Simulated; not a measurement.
A calculation on SnS (Pnma, No. 62) returned equilibrium volume per atom 22.71 Å³/atom, formation enthalpy -0.501 eV/atom.

Question: Which level of theory produced these numbers?
A. LDA
B. PBE
C. PBEsol
D. PBE-D3(BJ)

Answer: A, LDA

The others give: PBE 25.66 Å³/atom, -0.478 eV/atom; PBEsol 23.40 Å³/atom, -0.486 eV/atom; PBE-D3(BJ) 23.76 Å³/atom, -0.524 eV/atom.

Unless a cell is named, each level is at its own relaxed cell (LDA 22.71, PBE 25.66, PBE-D3(BJ) 23.76, PBEsol 23.40 Å³/atom).

Caveats: the relaxation could not lower the start's symmetry, so the cell can be a saddle point above a distorted one (PBE, PBEsol, PBE-D3(BJ), LDA). The program's density-functional and Hartree–Fock values are scalar-relativistic unless marked +SOC, with PAW data made under PBE.
